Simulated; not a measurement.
Born–Oppenheimer molecular dynamics of CH4 + CH5N (12 atoms, charge 0, multiplicity 1). It starts from a relaxed structure.

These are results of an electronic-structure code, UKS PBE0/STO-3G, not measurements.

- ensemble: NVT, Langevin thermostat
- time step: 0.5 fs
- steps asked: 400
- set temperature: 2000 K
- friction: 0.01 /fs
- seed: 457967

Frames 1 fs apart, positions in Å, forces in eV/Å.

Velocities at 30.0 fs (Å/ps):

```
C 11.40 12.31 -7.12
N 1.88 6.44 12.89
H 58.86 -0.83 -36.69
H -34.76 -6.06 -0.42
H 28.11 -15.28 3.78
H -32.36 8.61 -9.52
H 21.15 -19.59 -21.44
C -11.51 -13.74 17.18
H 13.36 -26.02 22.25
H 32.08 44.02 -23.86
H -60.73 41.55 40.45
H -23.52 32.18 41.17
```

```xyz
12
Properties=species:S:1:pos:R:3:forces:R:3 time_fs=30.0 energy_less_start_eV=1.180 T=1315
C 0.076 -0.524 -2.125 0.81 2.05 1.55
N 0.546 0.844 -1.540 -5.14 -2.00 -3.41
H -0.562 -0.945 -1.345 0.08 -0.47 0.23
H 0.891 -1.193 -2.376 0.65 -0.59 0.15
H -0.550 -0.476 -2.994 -0.59 0.81 -1.21
H 1.423 1.119 -1.899 3.16 0.43 -0.99
H 0.591 0.615 -0.587 1.02 -0.24 3.68
C -0.282 0.143 2.673 1.05 -6.52 -0.56
H -0.388 -0.699 1.906 -0.49 2.02 0.09
H -1.248 0.494 2.923 -1.42 0.16 1.07
H 0.258 0.935 2.248 1.75 1.35 -0.42
H 0.250 -0.589 3.403 -0.88 3.00 -0.18
12
Properties=species:S:1:pos:R:3:forces:R:3 time_fs=31.0 energy_less_start_eV=1.268 T=1278
C 0.088 -0.511 -2.131 1.43 2.69 0.61
N 0.546 0.849 -1.529 -5.13 -1.98 -3.87
H -0.505 -0.946 -1.383 -1.28 -1.09 1.66
H 0.864 -1.201 -2.379 1.55 -0.82 -0.01
H -0.520 -0.492 -3.004 -0.94 1.03 -1.42
H 1.407 1.136 -1.919 3.13 0.55 -0.95
H 0.618 0.591 -0.590 1.23 -0.38 4.00
C -0.292 0.127 2.690 1.76 -4.52 -1.42
H -0.382 -0.714 1.928 -0.47 1.99 0.00
H -1.226 0.538 2.903 -2.49 -0.07 1.37
H 0.211 0.983 2.290 1.73 0.25 -0.27
H 0.222 -0.546 3.439 -0.52 2.35 0.31
12
Properties=species:S:1:pos:R:3:forces:R:3 time_fs=32.0 energy_less_start_eV=1.150 T=1371
C 0.101 -0.498 -2.138 1.67 2.69 -0.70
N 0.542 0.852 -1.520 -3.25 -1.73 -2.43
H -0.457 -0.951 -1.408 -2.27 -1.56 2.57
H 0.849 -1.212 -2.388 2.04 -0.77 -0.04
H -0.493 -0.506 -3.034 -0.86 1.22 -0.90
H 1.416 1.162 -1.951 1.45 -0.01 -0.04
H 0.653 0.561 -0.551 1.22 0.17 1.54
C -0.300 0.108 2.704 1.24 -0.67 -2.18
H -0.383 -0.712 1.956 -0.41 1.40 -0.46
H -1.221 0.581 2.893 -2.40 -0.60 1.30
H 0.183 1.034 2.330 1.39 -1.32 0.03
H 0.181 -0.482 3.476 0.19 1.19 1.30
12
Properties=species:S:1:pos:R:3:forces:R:3 time_fs=33.0 energy_less_start_eV=1.131 T=1315
C 0.116 -0.484 -2.146 0.84 1.52 -0.95
N 0.535 0.856 -1.513 -1.03 -1.41 -0.68
H -0.428 -0.970 -1.410 -2.16 -1.20 2.05
H 0.844 -1.225 -2.394 2.20 -0.48 -0.03
H -0.474 -0.513 -3.070 -0.49 1.36 0.00
H 1.437 1.180 -1.985 -0.19 -0.58 0.90
H 0.702 0.542 -0.493 0.82 0.78 -1.28
C -0.308 0.090 2.716 -0.21 3.57 -1.92
H -0.386 -0.697 1.984 -0.32 0.23 -1.24
H -1.243 0.612 2.898 -1.21 -1.45 0.89
H 0.172 1.073 2.371 0.98 -2.49 0.15
H 0.142 -0.408 3.527 0.76 0.14 2.12
12
Properties=species:S:1:pos:R:3:forces:R:3 time_fs=34.0 energy_less_start_eV=1.277 T=1338
C 0.130 -0.469 -2.155 -0.31 -0.85 -0.13
N 0.527 0.861 -1.508 0.94 -0.96 0.17
H -0.429 -1.009 -1.401 -1.08 0.02 0.40
H 0.858 -1.239 -2.404 1.77 0.23 0.15
H -0.455 -0.509 -3.107 -0.15 1.46 0.75
H 1.458 1.190 -2.023 -1.48 -0.95 1.66
H 0.760 0.535 -0.446 0.31 1.05 -2.99
C -0.314 0.074 2.728 -1.20 6.41 -0.27
H -0.396 -0.681 2.006 -0.19 -0.99 -1.90
H -1.276 0.634 2.911 0.10 -2.16 0.42
H 0.174 1.085 2.407 0.65 -3.02 0.09
H 0.112 -0.335 3.602 0.64 -0.23 1.65
12
Properties=species:S:1:pos:R:3:forces:R:3 time_fs=35.0 energy_less_start_eV=1.475 T=1318
C 0.140 -0.456 -2.165 -0.76 -3.12 0.96
N 0.520 0.868 -1.506 2.14 -0.72 0.72
H -0.452 -1.051 -1.388 0.06 1.24 -1.16
H 0.892 -1.247 -2.408 0.99 1.03 0.41
H -0.422 -0.491 -3.138 -0.12 1.44 0.98
H 1.466 1.197 -2.051 -2.07 -1.03 1.97
H 0.822 0.532 -0.421 -0.24 1.15 -3.86
C -0.320 0.064 2.741 -1.42 7.24 1.91
H -0.413 -0.670 2.008 -0.01 -1.54 -1.81
H -1.306 0.640 2.932 0.93 -2.43 -0.01
H 0.183 1.073 2.439 0.42 -2.94 -0.09
H 0.088 -0.262 3.696 0.08 -0.33 -0.01
12
Properties=species:S:1:pos:R:3:forces:R:3 time_fs=36.0 energy_less_start_eV=1.516 T=1293
C 0.148 -0.446 -2.175 -0.68 -4.39 1.76
N 0.513 0.874 -1.503 2.67 -0.70 1.01
H -0.477 -1.077 -1.378 0.81 1.97 -2.16
H 0.939 -1.246 -2.401 0.12 1.63 0.52
H -0.387 -0.459 -3.165 -0.12 1.26 1.07
H 1.452 1.201 -2.057 -2.02 -0.86 1.77
H 0.891 0.537 -0.430 -0.79 1.08 -3.97
C -0.326 0.058 2.758 -1.71 5.94 2.79
H -0.432 -0.671 1.986 0.29 -0.94 -0.57
H -1.327 0.625 2.953 1.25 -2.27 -0.31
H 0.194 1.031 2.473 0.48 -2.09 -0.41
H 0.061 -0.195 3.784 -0.30 -0.64 -1.51
12
Properties=species:S:1:pos:R:3:forces:R:3 time_fs=37.0 energy_less_start_eV=1.334 T=1453
C 0.157 -0.442 -2.184 -0.39 -4.49 2.12
N 0.509 0.879 -1.499 2.33 -0.89 0.94
H -0.495 -1.087 -1.386 1.17 2.17 -2.51
H 0.993 -1.227 -2.387 -0.58 1.87 0.48
H -0.356 -0.418 -3.185 -0.05 0.97 1.11
H 1.419 1.200 -2.042 -1.36 -0.42 1.05
H 0.951 0.551 -0.480 -1.12 0.80 -3.17
C -0.333 0.054 2.776 -1.89 3.41 2.63
H -0.449 -0.681 1.953 0.62 0.02 1.09
H -1.333 0.585 2.965 0.93 -1.61 -0.46
H 0.212 0.971 2.503 0.76 -0.71 -0.81
H 0.029 -0.134 3.857 -0.42 -1.11 -2.46
12
Properties=species:S:1:pos:R:3:forces:R:3 time_fs=38.0 energy_less_start_eV=1.133 T=1623
C 0.165 -0.443 -2.192 0.49 -3.55 2.56
N 0.506 0.883 -1.495 1.10 -1.11 0.51
H -0.497 -1.076 -1.425 1.06 1.85 -2.24
H 1.048 -1.189 -2.367 -1.08 1.73 0.31
H -0.316 -0.363 -3.188 -0.26 0.62 0.53
H 1.383 1.193 -2.015 -0.23 0.25 -0.16
H 0.999 0.575 -0.553 -1.08 0.20 -1.50
C -0.342 0.053 2.796 -1.93 0.49 2.17
H -0.453 -0.693 1.929 0.77 0.62 2.37
H -1.331 0.533 2.973 0.11 -0.62 -0.54
H 0.234 0.897 2.523 1.36 1.12 -1.27
H -0.008 -0.080 3.906 -0.31 -1.60 -2.73
12
Properties=species:S:1:pos:R:3:forces:R:3 time_fs=39.0 energy_less_start_eV=1.162 T=1756
C 0.175 -0.448 -2.200 1.71 -1.68 2.46
N 0.505 0.886 -1.491 -1.11 -1.17 -0.59
H -0.491 -1.047 -1.494 0.40 0.94 -1.23
H 1.099 -1.135 -2.346 -1.31 1.28 0.10
H -0.272 -0.300 -3.179 -0.50 0.33 -0.31
H 1.349 1.193 -1.983 1.12 1.09 -1.78
H 1.040 0.600 -0.646 -0.31 -0.78 1.36
C -0.352 0.052 2.818 -1.31 -1.41 1.50
H -0.450 -0.695 1.922 0.80 0.71 3.05
H -1.328 0.483 2.971 -0.94 0.44 -0.52
H 0.269 0.832 2.538 1.62 2.25 -1.49
H -0.040 -0.044 3.935 -0.17 -2.00 -2.54
12
Properties=species:S:1:pos:R:3:forces:R:3 time_fs=40.0 energy_less_start_eV=1.331 T=1595
C 0.188 -0.452 -2.205 2.77 0.83 1.38
N 0.503 0.888 -1.488 -2.78 -0.93 -1.41
H -0.483 -1.007 -1.570 -0.83 -0.46 0.27
H 1.132 -1.069 -2.326 -1.04 0.48 -0.13
H -0.234 -0.233 -3.171 -0.54 0.06 -0.82
H 1.330 1.203 -1.962 1.78 1.70 -3.05
H 1.086 0.614 -0.724 0.64 -1.69 3.77
C -0.362 0.049 2.843 0.14 -1.21 0.53
H -0.444 -0.686 1.954 0.73 0.14 2.86
H -1.331 0.442 2.967 -1.82 1.36 -0.51
H 0.320 0.786 2.538 0.85 1.96 -1.13
H -0.075 -0.029 3.941 0.11 -2.24 -1.76
12
Properties=species:S:1:pos:R:3:forces:R:3 time_fs=41.0 energy_less_start_eV=1.389 T=1526
C 0.203 -0.457 -2.207 3.40 3.58 -0.70
N 0.499 0.889 -1.486 -1.78 -0.63 -1.07
H -0.480 -0.969 -1.638 -2.40 -2.03 1.84
H 1.156 -1.003 -2.314 -0.43 -0.43 -0.31
H -0.208 -0.163 -3.167 -0.26 -0.37 -0.64
H 1.329 1.224 -1.975 0.89 1.54 -2.93
H 1.140 0.606 -0.766 0.57 -1.68 3.82
C -0.372 0.043 2.867 1.36 0.80 -0.47
H -0.433 -0.664 2.019 0.57 -1.22 1.68
H -1.348 0.416 2.957 -1.86 1.81 -0.58
H 0.381 0.756 2.533 -0.59 1.00 -0.39
H -0.117 -0.032 3.929 0.53 -2.38 -0.25
```

Of the whole run (200 fs, mean temperature of the second half 1813 K): A run of 0.2 ps of so small a system gives no equilibrium averages. Limits of this set-up: minimal basis.

Run time: 9.1 min on 1 thread of Arm Neoverse V2, with other jobs on the host, peak memory 0.1 GiB.
